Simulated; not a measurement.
Rutile TiO₂, treated with PBE-D3(BJ) (plane waves, PAW).

Run with plane-wave cutoff 520 eV, 8×8×12 k mesh (along the axes of the cell as run), Fermi–Dirac smearing 0.01 eV, no spin polarisation, scalar-relativistic PAW data made under PBE.

Properties against volume:

Shape and atoms are relaxed at each volume.

```
V (Å³/atom)  P (GPa)  direct gap at Γ (eV)  c (Å)  a (Å)
-----------  -------  --------------------  -----  -----
10.038          9.78                 1.910  2.931  4.533
10.247          4.60                 1.886  2.943  4.571
10.456          0.00                 1.868  2.954  4.608
10.665         -4.05                 1.858  2.965  4.646
10.874         -7.60                 1.856  2.974  4.684
```

The gap at Γ does not follow one straight line over these volumes.

Note: the bulk modulus comes from volumes at which shape and atoms were relaxed.

The program is a first-principles code.
